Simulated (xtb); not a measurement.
xtb input (GFN2-xTB):

```bash
xtb mol.xyz --gfn 2 --ohess tight --chrg 1 --uhf 1
```
mol.xyz:
```
2

F     -0.02493630     0.03816676    -0.82915814
Cl     0.03490467    -0.00177435     0.80875195
```

End of the output:

```
    mode    ω/cm⁻¹     T·S(HO)/kcal·mol⁻¹    T·S(FR)/kcal·mol⁻¹   T·S(vib)
   ------------------------------------------------------------------------
   ------------------------------------------------------------------------

   temp. (K)  partition function   enthalpy   heat capacity  entropy
                                   cal/mol     cal/K/mol   cal/K/mol   J/K/mol
 298.15  VIB   1.04                   71.484      0.835      0.310
         ROT   389.                  592.502      1.987     13.840
         INT   403.                  663.985      2.822     14.150
         TR   0.389E+27             1481.254      4.968     37.889
         TOT                        2145.2394     7.7906    52.0387   217.7298

       T/K    H(0)-H(T)+PV         H(T)/Eh          T*S/Eh         G(T)/Eh
   ------------------------------------------------------------------------
    298.15    0.341866E-02    0.500628E-02    0.247252E-01   -0.197190E-01
   ------------------------------------------------------------------------

         :::::::::::::::::::::::::::::::::::::::::::::::::::::
         ::                  THERMODYNAMIC                  ::
         :::::::::::::::::::::::::::::::::::::::::::::::::::::
         :: total free energy          -8.587024703549 Eh   ::
         ::.................................................::
         :: total energy               -8.567305731674 Eh   ::
         :: zero point energy           0.001587619457 Eh   ::
Note: The following floating-point exceptions are signalling: IEEE_DENORMAL
normal termination of xtb
         :: G(RRHO) w/o ZPVE           -0.021306591332 Eh   ::
         :: G(RRHO) contrib.           -0.019718971875 Eh   ::
         :::::::::::::::::::::::::::::::::::::::::::::::::::::

optimized geometry written to: xtbopt.xyz

           -------------------------------------------------
          | TOTAL ENERGY               -8.567305731674 Eh   |
          | TOTAL ENTHALPY             -8.562299455605 Eh   |
          | TOTAL FREE ENERGY          -8.587024703549 Eh   |
          | GRADIENT NORM               0.000005240733 Eh/α |
          | HOMO-LUMO GAP               4.983649322036 eV   |
           -------------------------------------------------

------------------------------------------------------------------------
------------------------------------------------------------------------
 total:
 SCF:
 ANC optimizer:
 analytical hessian:
```
